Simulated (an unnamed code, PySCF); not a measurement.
**C3H6 (SMILES C=CC): properties at several levels of theory**

```
quantity                             value                                                                             level  conditions
--------------------------  --------------  --------------------------------------------------------------------------------  ----------
dipole moment                       0.41 D                                                              HF/def2-TZVPD, PySCF         [1]
dipole moment                       0.40 D                                                          M06-2X/def2-TZVPD, PySCF         [2]
dipole moment                       0.43 D                                                             PBE/def2-TZVPD, PySCF         [1]
dipole moment                       0.44 D                                                             PBE/def2-TZVPD, PySCF         [2]
highest occupied level            -9.81 eV                                                              HF/def2-TZVPD, PySCF         [1]
highest occupied level            -8.59 eV                                                          M06-2X/def2-TZVPD, PySCF         [2]
highest occupied level            -6.25 eV                                                             PBE/def2-TZVPD, PySCF         [2]
highest occupied level            -6.27 eV                                                             PBE/def2-TZVPD, PySCF         [1]
mean static polarisability      39.3 bohr³                                                              HF/def2-TZVPD, PySCF         [1]
mean static polarisability      39.5 bohr³                                                          M06-2X/def2-TZVPD, PySCF         [2]
mean static polarisability      41.3 bohr³                                                             PBE/def2-TZVPD, PySCF         [1]
mean static polarisability      41.4 bohr³                                                             PBE/def2-TZVPD, PySCF         [2]
orbital gap                       11.96 eV                                                              HF/def2-TZVPD, PySCF         [1]
orbital gap                        9.27 eV                                                          M06-2X/def2-TZVPD, PySCF         [2]
orbital gap                        5.58 eV                                                             PBE/def2-TZVPD, PySCF         [2]
orbital gap                        5.61 eV                                                             PBE/def2-TZVPD, PySCF         [1]
atomisation energy          862.1 kcal/mol  CCSD(T)/CBS(cc-pVTZ,cc-pVQZ) + [CCSDT(Q) - CCSD(T)]/cc-pVDZ + core + X2C, unnamed        [3]
atomisation energy De        3597.4 kJ/mol             RI-MP2/CBS(aug-cc-pVTZ,aug-cc-pVQZ)+[CCSD(T)-MP2]/aug-cc-pVTZ, unnamed        [4]
dipole moment                       0.36 D                     measured (NIST CCCBDB, as tabulated in the package chemicals)         [5]
```

[1] gas phase, geometry ωB97X-D3(BJ)/def2-TZVP. [2] gas phase, geometry r2SCAN-D4/def2-TZVP. [3] electronic, to ground-state atoms. No spin-orbit coupling. [4] geometry B3LYP-D3(BJ)/def2-TZVP (unnamed code). Frozen core, no spin-orbit coupling. [5] gas phase.

Levels differ between rows, so values are not all on one footing.
